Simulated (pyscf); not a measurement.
Elementary routes open to H₂C=NH (SMILES C=N) + HC≡CH (SMILES C#C) in the gas phase (singlet surface):
A. H₂C=CH–CH=NH (SMILES C=CC=N) (C–H broken; C–C, C–H formed)
B. C₃H₅N (SMILES C1=CNC1) (none broken; C–C, C–N formed)
C. C₃H₅N (SMILES [CH]C1CN1) [singlet] (none broken; C–C, C–N formed)

Structures and frequencies: ωB97X-D3(BJ)/def2-SVP in PySCF.

Q: Rank the routes by free-energy barrier at 298 K, lowest first, for ωB97M-D3(BJ)/def2-TZVP energies (ideal gas, 1 atm, RRHO with modes under 100 cm⁻¹ raised to 100, one conformer, R ln 2 for chiral ones without a mode under 150 cm⁻¹).

A: C (60.4 kcal/mol), A (76.3 kcal/mol), B (85.7 kcal/mol)

Route C is the fastest of these, ahead of the next by 15.9 kcal/mol. The most stable products are those of A (ΔG = -33.1 kcal/mol), whose barrier is 15.9 kcal/mol higher. C gives a singlet carbene that lies far above the reactants: a reactive intermediate, which reverts or reacts on, and not a final product. At 1200 K C is still the fastest. A: On the reactant side the descent ends in a complex (not fully relaxed), 4.2 kcal/mol under the separated species and 72.0 kcal/mol under the saddle at ωB97X-D3(BJ)/def2-TZVP. C: On the reactant side the descent ends in a complex (not fully relaxed), 4.1 kcal/mol under the separated species and 53.7 kcal/mol under the saddle at ωB97X-D3(BJ)/def2-TZVP. On the product side the descent ends in a point that may be a rotor saddle (no frequency run), 2.6 kcal/mol over the lowest minimum found and 14.6 kcal/mol under the saddle at ωB97X-D3(BJ)/def2-TZVP. Only these routes are compared; each barrier is that of the saddle found, and lower ones may exist. 2 of the closed-shell references are unstable towards spin polarisation; treat their single-reference values with care.
